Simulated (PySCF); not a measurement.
**One shape, several levels: BH2O (SMILES B[O])**

We compute a comparison of 6 runs (U-r2SCAN/STO-3G, UPBE/STO-3G, UPBE0/STO-3G, USVWN5/STO-3G, UCISD/STO-3G, UCCSD(T)/STO-3G) of BH2O. The job is set up through a Python script.

The calculation is run with PySCF 2.14.0.

### 1 The molecule

BH2O: 4 atoms, total charge 0, spin state doublet. SMILES: `B[O]`. The B1–O2 distance was set to 1.922 Å, away from the relaxed value.

Bond lengths: B1–H3 1.211 Å, B1–H4 1.211 Å. Angles: H3–B1–H4 120.2°. A long bond or contact: B1–O2 1.922 Å.

### 2 The energy at U-r2SCAN/STO-3G (run 1)

The input, job.py:

```python
from pyscf import gto, dft

mol = gto.M(
    atom='''
B   -0.514325   0.154958  -0.361117
O    1.025300  -0.340800   0.676900
H   -1.565825  -0.422442  -0.194417
H   -0.429325   1.043758  -1.179617
''',
    basis='sto-3g',
    max_memory=1860,
    spin=1,
    charge=0,
    verbose=4,
)

myscf = dft.UKS(mol)
myscf.xc = 'r2scan'
myscf.conv_tol = 1e-10
myscf.grids.level = 5
myscf.kernel()
if not myscf.converged:
    myscf = myscf.newton().run(myscf.mo_coeff, myscf.mo_occ)

etot = myscf.e_tot
print('E = %.10f Eh' % etot)
```

Started as:

```sh
$ OMP_NUM_THREADS=1 python job.py
```

The log of the run:

```text
PySCF version 2.14.0

[INPUT] num. atoms = 4
[INPUT] num. electrons = 15
[INPUT] charge = 0
[INPUT] spin (= nelec alpha-beta = 2S) = 1
[INPUT] symmetry False subgroup None
[INPUT] Mole.unit = angstrom
[INPUT] Symbol           X                Y                Z      unit          X                Y                Z       unit  Magmom
[INPUT]  1 B     -0.514325000000   0.154958000000  -0.361117000000 AA   -0.971933389017   0.292828180810  -0.682412228925 Bohr   0.0
[INPUT]  2 O      1.025300000000  -0.340800000000   0.676900000000 AA    1.937536195517  -0.644018663252   1.279155613718 Bohr   0.0
[INPUT]  3 H     -1.565825000000  -0.422442000000  -0.194417000000 AA   -2.958980408997  -0.798299683514  -0.367394883960 Bohr   0.0
[INPUT]  4 H     -0.429325000000   1.043758000000  -1.179617000000 AA   -0.811306668429   1.972416760324  -2.229153061881 Bohr   0.0

nuclear repulsion = 18.730470265645
number of shells = 8
number of NR pGTOs = 36
number of NR cGTOs = 12
basis = sto-3g
ecp = {}

[... 86 lines left out ...]
converged SCF energy = -99.7237357017194  <S^2> = 0.81719097  2S+1 = 2.0660987
E = -99.7237357017 Eh
```

Wall time 4.5 s (1 thread of Arm Neoverse V1, shared host); peak memory 0.19 GiB.

### 3 The energy at UPBE/STO-3G (run 2)

The input, input.xyz:

```xyz
4

B     -0.514325     0.154958    -0.361117
O      1.025300    -0.340800     0.676900
H     -1.565825    -0.422442    -0.194417
H     -0.429325     1.043758    -1.179617
```

The input, job.py:

```python
from pyscf import gto, dft

mol = gto.Mole()
mol.atom = 'input.xyz'
mol.basis = 'sto-3g'
mol.spin = 1
mol.verbose = 4
mol.max_memory = 1860
mol.charge = 0
mol.build()

mf = dft.UKS(mol)
mf.xc = 'pbe'
mf.conv_tol = 1e-10
mf.grids.level = 5
mf.kernel()
if not mf.converged:
    mf = mf.newton().run(mf.mo_coeff, mf.mo_occ)

e_final = mf.e_tot
print(f'total energy: {e_final:.8f} hartree')
```

Started as:

```sh
$ OMP_NUM_THREADS=1 python job.py
```

The log of the run:

```text
PySCF version 2.14.0

[INPUT] num. atoms = 4
[INPUT] num. electrons = 15
[INPUT] charge = 0
[INPUT] spin (= nelec alpha-beta = 2S) = 1
[INPUT] symmetry False subgroup None
[INPUT] Mole.unit = angstrom
[INPUT] Symbol           X                Y                Z      unit          X                Y                Z       unit  Magmom
[INPUT]  1 B     -0.514325000000   0.154958000000  -0.361117000000 AA   -0.971933389017   0.292828180810  -0.682412228925 Bohr   0.0
[INPUT]  2 O      1.025300000000  -0.340800000000   0.676900000000 AA    1.937536195517  -0.644018663252   1.279155613718 Bohr   0.0
[INPUT]  3 H     -1.565825000000  -0.422442000000  -0.194417000000 AA   -2.958980408997  -0.798299683514  -0.367394883960 Bohr   0.0
[INPUT]  4 H     -0.429325000000   1.043758000000  -1.179617000000 AA   -0.811306668429   1.972416760324  -2.229153061881 Bohr   0.0

nuclear repulsion = 18.730470265645
number of shells = 8
number of NR pGTOs = 36
number of NR cGTOs = 12
basis = sto-3g
ecp = {}

[... 90 lines left out ...]
converged SCF energy = -99.6450751361562  <S^2> = 0.79416388  2S+1 = 2.0436867
total energy: -99.64507514 hartree
```

Wall time 2.9 s (1 thread of Arm Neoverse V1, shared host); peak memory 0.18 GiB.

Runs 3 to 5 aren't shown in full; the table further down has their settings and results.

### 4 The energy at UCCSD(T)/STO-3G (run 6)

The input, job.py:

```python
from pyscf import gto, cc

mol = gto.M(
    atom='''
B     -0.971933     0.292828    -0.682412
O      1.937536    -0.644019     1.279156
H     -2.958980    -0.798300    -0.367395
H     -0.811307     1.972417    -2.229153
''',
    verbose=4,
    max_memory=1860,
    unit='bohr',
    basis='sto-3g',
    spin=1,
)

mf = mol.UHF()
mf.conv_tol = 1e-10
mf.kernel()
if not mf.converged:
    mf = mf.newton().run(mf.mo_coeff, mf.mo_occ)

mycc = cc.CCSD(mf, frozen=2)
mycc.kernel()
e_t = mycc.ccsd_t()
e_tot = mycc.e_tot + e_t
print('E = %.10f Eh' % e_tot)
```

Started as:

```sh
$ OMP_NUM_THREADS=1 python job.py
```

The log of the run:

```text
PySCF version 2.14.0

[INPUT] num. atoms = 4
[INPUT] num. electrons = 15
[INPUT] charge = 0
[INPUT] spin (= nelec alpha-beta = 2S) = 1
[INPUT] symmetry False subgroup None
[INPUT] Mole.unit = bohr
[INPUT] Symbol           X                Y                Z      unit          X                Y                Z       unit  Magmom
[INPUT]  1 B     -0.514324794141   0.154957904319  -0.361116878858 AA   -0.971933000000   0.292828000000  -0.682412000000 Bohr   0.0
[INPUT]  2 O      1.025299896537  -0.340800178199   0.676900204412 AA    1.937536000000  -0.644019000000   1.279156000000 Bohr   0.0
[INPUT]  3 H     -1.565824783568  -0.422442167477  -0.194417061406 AA   -2.958980000000  -0.798300000000  -0.367395000000 Bohr   0.0
[INPUT]  4 H     -0.429325175460   1.043758126831  -1.179616967254 AA   -0.811307000000   1.972417000000  -2.229153000000 Bohr   0.0

nuclear repulsion = 18.7304709070083
number of shells = 8
number of NR pGTOs = 36
number of NR cGTOs = 12
basis = sto-3g
ecp = {}

[... 98 lines left out ...]
SCF not converged.
SCF energy = -99.2395098226133 after 50 cycles  <S^2> = 0.83643789  2S+1 = 2.0846466
[... 47 lines left out ...]
converged SCF energy = -99.2584117883293  <S^2> = 1.0897637  2S+1 = 2.3149632
[... 12 lines left out ...]
Init t2, MP2 energy = -0.0446147012446203
[... 23 lines left out ...]
UCCSD converged
[... 2 lines left out ...]
E = -99.3516721939 Eh
```

It took 1.1 s on 1 thread of Arm Neoverse V1, shared host; peak memory 0.12 GiB.

### 5 The series

```
run            level  integration grid  frozen core orbitals  energy (Eh)  dipole moment (D) of the reference  HOMO energy (eV)  LUMO energy (eV)  wall time
  1  U-r2SCAN/STO-3G                 5                     –   -99.723736                                0.41             -2.97             -0.18      4.5 s
  2      UPBE/STO-3G                 5                     –   -99.645075                                0.21             -2.86             -1.44      2.9 s
  3     UPBE0/STO-3G                 5                     –   -99.654356                                0.63             -4.16              0.93      2.9 s
  4    USVWN5/STO-3G                 5                     –   -98.893761                                0.22             -2.77             -2.05        2 s
  5     UCISD/STO-3G                 –                     2   -99.344382                                0.78             -8.52              6.06     0.99 s
  6  UCCSD(T)/STO-3G                 –                     2   -99.351672                                0.78             -8.52              6.06      1.1 s
```

### 6 Summary of results

```
                                                         quantity         value
                                              run 6: total energy  -99.35167 Eh
                      run 6: dipole moment (Hartree–Fock density)        0.78 D
run 6: HOMO energy (Hartree–Fock orbitals) (highest over α and β)      -8.52 eV
 run 6: LUMO energy (Hartree–Fock orbitals) (lowest over α and β)       6.06 eV
               run 6: correlation energy (2 core orbitals frozen)     -93.3 mEh
                                            run 6: (T) correction     -2.36 mEh
                         run 6: ⟨S²⟩ of the reference determinant         1.090
                                             run 6: T1 diagnostic         0.068
```

In words: Among the runs that give it from their own density at one geometry, the dipole moment runs from 0.21 D (UPBE/STO-3G) to 0.63 D (UPBE0/STO-3G). Totals of different functionals can't be ranked against each other. In run 6 the T1 diagnostic is large, so a single reference may not serve. In runs 1, 2, 3, 4, 5, 6 the basis is minimal, so dipoles, gaps and forces are rough. Spin contamination of the reference: run 5 ⟨S²⟩ = 1.09, run 6 ⟨S²⟩ = 1.09. All runs together took 14 s, the longest 4.5 s.
